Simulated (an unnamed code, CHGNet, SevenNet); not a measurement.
Chalcopyrite AgInSe2: properties by level of theory

```json
[
 {"level (code)": "CHGNet 0.3.0", "lattice constant a (Å)": "6.218", "c axis length (Å)": "11.989"},
 {"level (code)": "SevenNet-0", "lattice constant a (Å)": "6.218", "c axis length (Å)": "12.040"},
 {"level (code)": "SevenNet-l3i5", "lattice constant a (Å)": "6.212", "c axis length (Å)": "12.042"},
 {"level (code)": "LDA (unnamed code)", "lattice constant a (Å)": "5.983", "c axis length (Å)": "11.776"}
]
```

Caveats: the relaxation could not lower the start's symmetry, so the cell can be a saddle point above a distorted one (CHGNet 0.3.0, SevenNet-0, SevenNet-l3i5). The unnamed code's density-functional and Hartree–Fock values are scalar-relativistic unless marked +SOC, with PAW data made under PBE.

Static lattice: no zero-point or thermal effects.

The unnamed code is a program for electronic structure.
